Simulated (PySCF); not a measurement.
EPR parameters of C5H9O

Compound: C5H9O (doublet state).
Atom-mapped SMILES: `[OH:1][CH2:2][CH2:3][C:4]1[CH2:5][CH2:6]1` (hydrogens: H7 on O1; H8, H9 on C2; H10, H11 on C3; H12, H13 on C5; H14, H15 on C6)

Structure used (GFN2-xTB), in Å, numbered top down from 1:
```
atom  x, y, z in Å
O1    -1.6268   -0.9572    1.3088
C2    -1.8108   -0.6803   -0.0558
C3    -0.4829   -0.5551   -0.8213
C4     0.3483    0.5462   -0.3003
C5     1.7320    0.9572   -0.5428
C6     1.2375    0.6520    0.8634
H7    -1.0475   -0.2763    1.6722
H8    -2.3943   -1.5140   -0.4535
H9    -2.3917    0.2447   -0.1856
H10   -0.6942   -0.3986   -1.8819
H11    0.0551   -1.5111   -0.7212
H12    1.9420    1.9928   -0.7759
H13    2.4164    0.2696   -1.0292
H14    1.5783   -0.2519    1.3604
H15    1.1344    1.4901    1.5409
```

The hyperfine couplings belong to this conformer and change with its torsions.

Method: PySCF, UKS B3LYP, pcH-1 on C H O, non-relativistic, mean-field spin-orbit, GIAO. The structure is a single GFN2-xTB conformer in the gas phase; no vibrational or solvent corrections. The geometry wasn't refined by DFT: couplings that depend on bond lengths, twists or pyramidal angles can differ widely from those at the functional's own minimum. The SCF solution wasn't tested for stability.

```
g1, g2, g3                      : 2.00215, 2.00285, 2.00302
g_iso                           : 2.00267
Form of g                       : rhombic: the two nearest values differ by 20 % of g3 − g1
⟨S²⟩                            : 0.7532 (exact 0.7500)
α and β electrons               : 24, 23
HOMO–LUMO gap, α and β orbitals : 7.13, 5.34 eV
Total energy                    : -271.08741 Eh
```

Isotropic coupling and dipolar principal values T1 to T3, in MHz:

```
atom  isotope  a_iso     T1     T2     T3  Mulliken spin population
  O1      17O   -0.5   -0.5    0.1    0.5                      0.00
  C2      13C   19.9   -2.0   -1.6    3.6                      0.01
  C3      13C   -2.3   -2.9   -2.7    5.7                     -0.05
  C4      13C  262.2  -75.2  -70.8  146.0                      0.92
  C5      13C  -16.1   -4.4    0.2    4.2                     -0.03
  C6      13C  -12.8   -4.7   -0.4    5.1                     -0.03
  H7       1H    0.5   -3.7   -3.3    7.0                      0.00
  H8       1H   -0.3   -2.1   -1.6    3.7                      0.00
  H9       1H   -1.9   -4.3   -2.7    7.0                      0.00
 H10       1H   14.0   -5.6   -4.6   10.2                      0.00
 H11       1H  121.9   -4.9   -2.1    7.0                      0.06
 H12       1H   79.8   -6.3   -3.8   10.1                      0.03
 H13       1H   49.5   -4.7   -2.2    6.9                      0.03
 H14       1H   49.3   -4.9   -2.1    7.0                      0.03
 H15       1H   73.4   -6.4   -3.8   10.2                      0.03
```

The largest Mulliken spin populations are on C4 (+0.92) and H11 (+0.06). C4 is the only atom above +0.15. The angles at C4 add up to 328.1°, so it is pyramidal.

Axes: g3 points within 9° of the C3–C4 bond.

Under fast tumbling the dipolar parts average out, and these isotropic splittings remain: 2 × 1H (H10/H11, I = 1/2, 3 lines) with 2.42 mT, 4 × 1H (H12/H13/H14/H15, I = 1/2, 5 lines) with 2.25 mT and 2 × 1H (H8/H9, I = 1/2, 3 lines) with 0.04 mT.

Nuclei that the bonding pattern makes equivalent are averaged, as if the motion that swaps them (rotation, inversion, ring flip) were fast. The 1H value of +67.9 MHz is a mean of couplings from 14.0 to 121.9 MHz in this one geometry, not an average over conformers. The 1H value of +63.0 MHz is a mean of couplings from 49.3 to 79.8 MHz in this one geometry, not an average over conformers.

The 13C coupling of C4 (262.2 MHz) shows only in satellite lines or after enrichment, since that isotope makes up about 1.07 % of natural carbon.

The PySCF run behind this (15 atoms in its input) took 78 s on one thread of Intel Xeon at 2.5 GHz, with a peak memory of 0.96 GiB. The host was shared, so the time is rough.
